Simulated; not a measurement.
Several starts with the same atoms were relaxed. C6H6, drawn as C1=CC2C1C=C2. Multiplicity 1 throughout.

Start A:

```xyz
12

C     -1.4528    -0.2557     0.0418
C     -1.0243     1.0582    -0.0945
C      0.3132     0.5586    -0.5556
C     -0.1062    -0.7275    -0.4222
C      0.9041    -0.9601     0.6623
C      1.3326     0.3538     0.5261
H     -2.3692    -0.7373     0.3652
H     -1.4654     2.0339     0.0777
H      0.6677     0.8517    -1.5692
H     -0.0518    -1.3544    -1.3404
H      1.1741    -1.7963     1.2981
H      2.0780     0.9750     1.0107
```
Charge 0, spin multiplicity 1.

Level of theory: PBE0-D3(BJ)/def2-TZVP, restricted as run.

```
                                                 start  first stationary point  final structure  point group  ΔE (kcal/mol)
-  ---------------------------------------------------  ----------------------  ---------------  -----------  -------------
A                  force-field geometry of the drawing                 minimum       same bonds          C2v           79.9
B                      flat start with 0.03 A of noise                 minimum         c1ccccc1          D6h            0.0
C  flat, all ring bonds of one length, slightly longer                 minimum         c1ccccc1          D6h            0.0
D                   flat, all ring bonds of one length                 minimum         c1ccccc1          D6h            0.0
E                      flat start with 0.12 A of noise                 minimum         c1ccccc1          D6h            0.0
```

ΔE is the electronic energy of the final structure above the lowest one found. Bonds are judged by distance (1.2 times the sum of covalent radii, 1.32 for bridging hydrogen, 1.5 where pieces are held stiffly; atoms across a flat four-ring of two O, N, S or halogen bridges, and doubly bridged s-block atoms, are not joined). These are local relaxations, not a global search.
